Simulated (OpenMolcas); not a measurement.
**[NO2]− (nitrite), step by step**

Aim: the energy (UHF/STO-3G), then a single-point energy (CASSCF(4,4)/STO-3G), then a single-point energy (CASPT2(4,4)/STO-3G), then a single-point energy (SC-NEVPT2(4,4)/STO-3G), then the energy (MRCI(4,4)/STO-3G) of [NO2]− (nitrite). 

The calculation is run with OpenMolcas 26.06.

5 further runs of the same task are left out: 5 that didn't finish.

## 1. The structure to begin with

[NO2]−: 3 atoms, total charge -1, spin state singlet. SMILES: `O=N[O-]`. The N2–O3 distance was set to 2.180 Å, away from the relaxed value. At this shape a bond of the SMILES string is far longer than usual.

Bond lengths: O1–N2 1.245 Å. A long bond or contact: N2–O3 2.180 Å.

## 2. The energy at UHF/STO-3G (run 1)

Input file step1.inp:

```
>>> EXPORT MOLCAS_PRINT=2

&GATEWAY
 BasLib = $CurrDir
 Coord
 3
 angstrom
 O        1.053618       1.369057       0.731334
 N        1.056528       0.131007       0.595704
 O       -0.648590      -0.747260      -0.439610
 Basis = STO-3G
 Group = NoSym

&SEWARD

&SCF
 UHF
 Charge = -1
 Scramble = 0.25
 PrOrbitals = 1 1
```

The basis set STO-3G is read from a file made from the Basis Set Exchange's data (not shown).

Launch:

```bash
export MOLCAS_MEM=1860
pymolcas step1.inp > step1.log
```

The log of the run, shortened:

```text
--- Start Module: gateway ---
[...]
--- Stop Module: gateway /rc=_RC_ALL_IS_WELL_ ---
--- Start Module: seward ---
[...]
      Basis functions           15
--- Stop Module: seward /rc=_RC_ALL_IS_WELL_ ---
--- Start Module: scf ---
[...]
       Convergence after  89 Iterations
[...]
::    Total SCF energy                               -201.0869106136
[...]
      Total spin, S                                     0.9164819631
[...]
      Total electronic charge=   24.000000
      Total            charge=   -1.000000
[...]
      Dipole Moment (debye):
      Origin of the operator (angstrom)=    0.4625    0.2561    0.2828
                   X= -1.3271E+00               Y= -7.0845E-01               Z= -8.0862E-01           Total=  1.7079E+00
      Center of Charge (angstrom)
[...]
--- Stop Module: scf /rc=_RC_ALL_IS_WELL_ ---
[...]
```

Wall time 3.6 s (1 thread of Arm Neoverse V1, shared host); peak memory 0.37 GiB.

## 3. A single-point energy at CASSCF(4,4)/STO-3G (run 2)

Input file step2.input:

```
* NO2 CASSCF
>>> EXPORT MOLCAS_PRINT=2
&GATEWAY
BasLib=$CurrDir
Coord
3
angstrom
O        1.053618       1.369057       0.731334
N        1.056528       0.131007       0.595704
O       -0.648590      -0.747260      -0.439610
Basis=STO-3G
Group=NoSym
&SEWARD
&RASSCF
FileOrb=$CurrDir/step1.UnaOrb
Spin=1
Nactel=4 0 0
Inactive=10
Ras2=4
OrbListing=Nothing
```

The basis set STO-3G is read from a file made from the Basis Set Exchange's data (not shown).

Launch:

```bash
export MOLCAS_MEM=1860
pymolcas step2.input > step2.log
```

The log of the run, shortened:

```text
--- Start Module: gateway ---
[...]
--- Stop Module: gateway /rc=_RC_ALL_IS_WELL_ ---
--- Start Module: seward ---
[...]
      Basis functions           15
--- Stop Module: seward /rc=_RC_ALL_IS_WELL_ ---
--- Start Module: rasscf ---
[...]
      Number of active orbitals                  4
[...]
      Spin quantum number                      0.0
[...]
      Active orbitals                            4
[...]
      Number of CSFs                            20
[...]
      Number of root(s) required                 1
[...]
      Convergence after 19 iterations
[...]
      printout of CI-coefficients larger than  0.05 for root  1
      energy=    -201.160705
      conf/sym  1111     Coeff  Weight
             1  2200  -0.64813 0.42008
             6  2020   0.52580 0.27646
            10  udud   0.33891 0.11486
            14  0202   0.30362 0.09218
            15  uudd  -0.14677 0.02154
            20  0022  -0.27253 0.07428
      Natural orbitals and occupation numbers for root  1
      sym 1:   1.530142   1.161458   0.838556   0.469845
      ************************************************************************************************************************
      *                                                    Final results                                                     *
[...]
::    RASSCF root number  1 Total energy:   -201.16070489
[...]
      Total electronic charge=   24.000000
      Total            charge=   -1.000000
[...]
      Dipole Moment (debye):
      Origin of the operator (angstrom)=    0.4625    0.2561    0.2828
                   X= -1.7920E+00               Y= -1.1432E+00               Z= -1.1125E+00           Total=  2.3991E+00
      Center of Charge (angstrom)
[...]
--- Stop Module: rasscf /rc=_RC_ALL_IS_WELL_ ---
[...]
```

It took 1.8 s on 1 thread of Arm Neoverse V1, shared host; peak memory 0.37 GiB.

## 4. A single-point energy at CASPT2(4,4)/STO-3G (run 3)

Input file step3.inp:

```
* NO2 CASPT2

&gateway
  baslib
  $CurrDir
  coord
  3
  angstrom
  O        1.053618       1.369057       0.731334
  N        1.056528       0.131007       0.595704
  O       -0.648590      -0.747260      -0.439610
  basis
  STO-3G
  group
  NoSym

&seward

&rasscf
  fileorb
  $CurrDir/step2.RasOrb
  spin
  1
  nactel
  4 0 0
  inactive
  10
  ras2
  4
  orblisting
  Nothing

&caspt2
  imaginary
  0.1
  frozen
  3
```

The basis set STO-3G is read from a file made from the Basis Set Exchange's data (not shown).

Launch:

```bash
export MOLCAS_MEM=1860
pymolcas step3.inp > step3.log
```

The log of the run:

```text
--- Start Module: gateway ---

                                              &GATEWAY

                       available to each process: 1.9 GB of memory, 1 thread

 Basis Set     1 Label: O.STO-3G
 Basis set is read from library:.
 basistype.tbl is not found

 Basis Set     2 Label: N.STO-3G
 Basis set is read from library:.
 basistype.tbl is not found

 Basis Set     3 Label: O.STO-3G
 Basis set is read from library:.
 basistype.tbl is not found

++    Symmetry information:
      ---------------------

                    Character Table for C1

                             E
                    a        1  x, y, xy, Rz, z, xz, Ry, yz, Rx, I
--

++    Basis set information:
      ----------------------

      Basis set label: O.STO-3G.........

      Electronic valence basis set:
      ------------------
      Associated Effective Charge   8.000000 au
      Associated Actual Charge      8.000000 au
      Nuclear Model: Point charge

      Shell  nPrim  nBasis  Cartesian Spherical Contaminant
         s       6       2        X
         p       3       1        X

      Basis set label: N.STO-3G.........

      Electronic valence basis set:
      ------------------
      Associated Effective Charge   7.000000 au
      Associated Actual Charge      7.000000 au
      Nuclear Model: Point charge

      Shell  nPrim  nBasis  Cartesian Spherical Contaminant
         s       6       2        X
         p       3       1        X

      Basis set label: O.STO-3G.........

      Electronic valence basis set:
      ------------------
      Associated Effective Charge   8.000000 au
      Associated Actual Charge      8.000000 au
      Nuclear Model: Point charge

      Shell  nPrim  nBasis  Cartesian Spherical Contaminant
         s       6       2        X
         p       3       1        X
--

++    Molecular structure info:
      -------------------------

                    ************************************************
                    **** Cartesian Coordinates / bohr, angstrom ****
                    ************************************************

     Center  Label                x              y              z                     x              y              z
        1      O1               1.991049       2.587143       1.382021              1.053618       1.369057       0.731334
        2      N2               1.996549       0.247567       1.125717              1.056528       0.131007       0.595704
        3      O3              -1.225657      -1.412117      -0.830743             -0.648590      -0.747260      -0.439610

                    ***************************************
                    *    InterNuclear Distances / bohr    *
                    ***************************************

               1 O1            2 N2            3 O3
    1 O1       0.000000
    2 N2       2.353579        0.000000
    3 O3       5.589061        4.118847        0.000000

                    *******************************************
                    *    InterNuclear Distances / angstrom    *
                    *******************************************

               1 O1            2 N2            3 O3
    1 O1       0.000000
    2 N2       1.245460        0.000000
    3 O3       2.957604        2.179600        0.000000
--

            Nuclear Potential Energy             48.84052687 au

--- Stop Module: gateway /rc=_RC_ALL_IS_WELL_ ---

--- Start Module: seward ---

                                              &SEWARD

                       available to each process: 1.9 GB of memory, 1 thread

               SEWARD will generate:
                  Multipole Moment integrals up to order  2
                  Kinetic Energy integrals
                  Nuclear Attraction integrals (point charge)
                  One-Electron Hamiltonian integrals
                  Velocity integrals
                  Orbital angular momentum around (  0.8741   0.4840   0.5345 )
                  Velocity quadrupole around (  0.8741   0.4840   0.5345 )
                  Two-Electron Repulsion integrals

                   Integrals are discarded if absolute value <: 1.00E-14
                   Integral cutoff threshold is set to       <: 1.00E-16

            Nuclear Potential Energy             48.84052687 au

      Basis set specifications :
      Symmetry species         a
      Basis functions           15

--- Stop Module: seward /rc=_RC_ALL_IS_WELL_ ---

--- Start Module: rasscf ---

                                              &RASSCF

                       available to each process: 1.9 GB of memory, 1 thread

      Header of the ONEINT file:
      --------------------------

      OrdInt status: non-squared

      Cartesian coordinates in angstrom:
      -----------------------------------------------------
      No.  Label        X            Y            Z
      -----------------------------------------------------
       1   O1         1.05361800   1.36905700   0.73133400
       2   N2         1.05652800   0.13100700   0.59570400
       3   O3        -0.64859000  -0.74726000  -0.43961000
      -----------------------------------------------------
      Nuclear repulsion energy =   48.84052687

++    Wave function specifications:
      -----------------------------

      Number of closed shell electrons          20
      Number of electrons in active shells       4
      Max number of holes in RAS1 space          0
      Max nr of electrons in RAS3 space          0
      Number of inactive orbitals               10
      Number of active orbitals                  4
      Number of secondary orbitals               1
      Spin quantum number                      0.0
      State symmetry                             1
--

++    Orbital specifications:
      -----------------------

      Symmetry species                           1
                                                 a
      Frozen orbitals                            0
      Inactive orbitals                         10
      Active orbitals                            4
      RAS1 orbitals                              0
      RAS2 orbitals                              4
      RAS3 orbitals                              0
      Secondary orbitals                         1
      Deleted orbitals                           0
      Number of basis functions                 15
--

++    CI expansion specifications:
      ----------------------------

      Number of CSFs                            20
      Number of spin combinations               21
      Number of determinants                    36
      Number of root(s) required                 1
      Root chosen for geometry opt.              1
      CI root used                               1

      highest root included in the CI            1
      max. size of the explicit Hamiltonian     20
--

++    Optimization specifications:
      ----------------------------

      RASSCF algorithm: Conventional
      Maximum number of macro iterations       200
      Maximum number of SX iterations          100
      Threshold for RASSCF energy            1.000E-08
      Threshold for max MO rotation          1.000E-01
      Threshold for max BLB element          1.000E-04
      Level shift parameter                  5.000E-01
      Make Quasi-Newton update
--

      The MO-coefficients are taken from the file:
      step2.RasOrb
      Title: RASSCF average (pseudo-natural) orbitals

      Total molecular charge   -1.00

      ************************************************************************************************************************
      *                                            Wave function control section                                             *
      ************************************************************************************************************************

                                         RASSCF iterations: Energy and convergence statistics
                                         ----------------------------------------------------

          iter iter root      energy       change     param      element    value   shift minimum  type update hh:mm:ss
 Nr of preliminary CI iterations:   1
        1   1    4    1  -201.16070489    0.00E+00   4.30E-06    9  15 1  5.37E-06   0.16   0.00    SX    NO    0:00:00
        2   1    4    1  -201.16070489   -1.02E-10   4.28E-06    9  15 1  2.76E-06   0.16   0.00    SX    NO    0:00:00
        3   1    3    1  -201.16070489   -5.53E-11   4.26E-06    7  13 1  2.09E-06   0.16   0.00    SX    NO    0:00:00
        4   1    3    1  -201.16070489   -4.13E-11   4.25E-06    7  13 1  2.09E-06   0.16   0.00    SX    NO    0:00:00
      Convergence after  4 iterations
        5   1    3    1  -201.16070489   -3.59E-11   4.25E-06    7  13 1  2.08E-06   0.16   0.00    SX    NO    0:00:00

      ************************************************************************************************************************
                                                      Wave function printout:
                       occupation of active orbitals, and spin coupling of open shells (u,d: Spin up or down)
      ************************************************************************************************************************

      Note: transformation to natural orbitals
      has been made, which may change the order of the CSFs.

      printout of CI-coefficients larger than  0.05 for root  1
      energy=    -201.160705
      conf/sym  1111     Coeff  Weight
             1  2200  -0.64813 0.42008
             6  2020   0.52580 0.27646
            10  udud   0.33891 0.11486
            14  0202   0.30362 0.09218
            15  uudd  -0.14677 0.02154
            20  0022  -0.27254 0.07428

      Natural orbitals and occupation numbers for root  1
      sym 1:   1.530141   1.161457   0.838557   0.469846

      ************************************************************************************************************************
      *                                                    Final results                                                     *
      ************************************************************************************************************************

++    Final optimization conditions:
      ------------------------------

      Average CI energy                            -201.16070489
      RASSCF energy for state  1                   -201.16070489
      Super-CI energy                                -0.00000000
      RASSCF energy change                           -0.00000000
      Max change in MO coefficients              -5.183E-06
      Max non-diagonal density matrix element     4.249E-06
      Maximum BLB matrix element                  2.080E-06
      (orbital pair   7,  13 in symmetry   1)
      Norm of electronic gradient            2.976E-06
--

      Final state energy(ies):
      ------------------------

::    RASSCF root number  1 Total energy:   -201.16070489
      Von Neumann Entropy (Root   1) =  1.76761

      Mulliken population analysis for root number:  1
      -----------------------------------------------

++    Molecular charges:
      ------------------

      Mulliken charges per centre
      ---------------------------

                O1      N2      O3
      Total    8.4686  7.4067  8.1246

      N-E     -0.4686 -0.4067 -0.1246

      Total electronic charge=   24.000000

      Total            charge=   -1.000000
--

      Expectation values of various properties for root number:  1
      -----------------------------------------------------------

++    Molecular properties:
      ---------------------

      Charge (e):
                      =   -1.0000
      Dipole Moment (debye):
      Origin of the operator (angstrom)=    0.4625    0.2561    0.2828
                   X= -1.7919E+00               Y= -1.1432E+00               Z= -1.1125E+00           Total=  2.3991E+00
      Center of Charge (angstrom)
                     X=    0.83559758               Y=    0.49414506               Z=    0.51442768
      Quadrupole Moment (debye*angstrom):
      Origin of the operator (angstrom)=    0.4625    0.2561    0.2828
                  XX= -1.6328E+01              XY= -1.6451E+00              XZ= -1.7137E+00              YY= -1.9175E+01
                  YZ= -1.5275E+00              ZZ= -1.4658E+01
      In traceless form (debye*angstrom)
                  XX=  5.8830E-01              XY= -2.4677E+00              XZ= -2.5705E+00              YY= -3.6821E+00
                  YZ= -2.2913E+00              ZZ=  3.0938E+00
--

      Average orbitals are written to the RASORB file
      Natural orbitals for root   1 are written to the RASORB.1 file
      Spin density orbitals for root   1 are written to the SPDORB.1 file

--- Stop Module: rasscf /rc=_RC_ALL_IS_WELL_ ---

--- Start Module: caspt2 ---

                                              &CASPT2

                       available to each process: 1.9 GB of memory, 1 thread

 ###############################################################################
 ###    WARNING: User changed nr of frozen orbitals.                         ###
 ###############################################################################

++    Wave function specifications:
      -----------------------------

      Number of closed shell electrons          14
      Number of electrons in active shells       4
      Max number of holes in RAS1 space          0
      Max number of electrons in RAS3 space      0
      Number of inactive orbitals                7
      Number of active orbitals                  4
      Number of secondary orbitals               1
      Spin quantum number                      0.0
      State symmetry                             1
      Number of CSFs                            20
      Number of CASSCF root(s) available         1
      CASPT2 state passed to geometry opt.       1
      A file JOBMIX will be created
      This is a CASSCF or RASSCF reference function
--

++    Orbital specifications:
      -----------------------

      Symmetry species                           1
                                                 a
      Frozen orbitals                            3
      Inactive orbitals                          7
      Active orbitals                            4
      Secondary orbitals                         1
      Deleted orbitals                           0
      Number of basis functions                 15
--

++    CASPT2 specifications:
      ----------------------

      Type of calculation                        SS-CASPT2
      Fock operator                              state-specific
      IPEA shift                                 0.25
      Real shift                                 0.00
      Imaginary shift                            0.10
      The input orbitals will be transformed to quasi-canonical
--

--------------------------------------------------------------------------------
 Estimated memory requirements:
  POLY3 :                   250840
  RHS:                      253264
  SIGMA :                   251792
  PRPCTL:                        0
 Available workspace:    232490254

++ CASPT2 computation for group   1

********************************************************************************
 Multi-State initialization phase begins for group   1
--------------------------------------------------------------------------------
********************************************************************************
 Compute H0 matrices for state    1
--------------------------------------------------------------------------------
--------------------------------------------------------------------------------
 H0 matrices have been computed.

********************************************************************************
  CASPT2 EQUATION SOLUTION
--------------------------------------------------------------------------------
 Invalid disk address                    -8
 I/O error in DaFile_checkarg
 Unit =                    45

--- Stop Module: caspt2 /rc=-6 ---

.########################.
.# Non-zero return code #.
.########################.

    Timing: Wall=1.41 User=1.02 System=0.38
```

Run time: 1.7 s. Hardware: 1 thread of Arm Neoverse V1, shared host; peak memory 0.37 GiB.

The program stopped with an error.

[end of part 1 of 2]
